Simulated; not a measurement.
The first iterations of a band of BF2H (4 atoms, charge 0, multiplicity 1).

All numbers below come from an electronic-structure code, RKS B3LYP-D4/def2-SVP.

| Property | Result |
| --- | --- |
| movable images | 9 |
| climbing image | yes |
| spring | 5.0 eV/Å² |
| optimiser | quadratic models (default) |
| start path | through a guess of the saddle point |
| force threshold | 0.05 eV/Å |
| iteration limit | 60 |
| end points | relaxed |

First end point:

```xyz
4
Properties=species:S:1:pos:R:3
B 0.279 0.000 0.201
H 0.217 0.000 1.400
F 1.440 0.000 -0.417
F -0.812 0.000 -0.535
```

Last end point:

```xyz
4
Properties=species:S:1:pos:R:3
B -0.620 0.000 -0.144
H 1.322 0.000 0.551
F 2.216 0.000 0.835
F -1.794 0.000 -0.592
```

| iteration | highest image above the first end (eV) | largest band force component (eV/Å) |
| --- | --- | --- |
| 1 | 6.069 | 5.236 |
| 2 | 5.556 | 3.957 |
| 3 | 4.945 | 3.178 |
| 4 | 4.852 | 2.244 |

Q: Does the band converge within its limit, and where does its top end?

A: It converged. It ended after 12 iterations with the highest image 4.632 eV above the first end. Neighbouring images differ by up to 1.9 eV, so the band resolves the path poorly. A vibrational analysis at the climbing image gives one clearly imaginary mode, 1228i cm⁻¹: a first-order saddle point. The orbitals stay closed-shell, which can raise the energy where a bond breaks towards radicals; this wasn't checked here.

The run took 87 s on 1 thread of Arm Neoverse V1, on a shared host, peak memory 0.091 GiB.
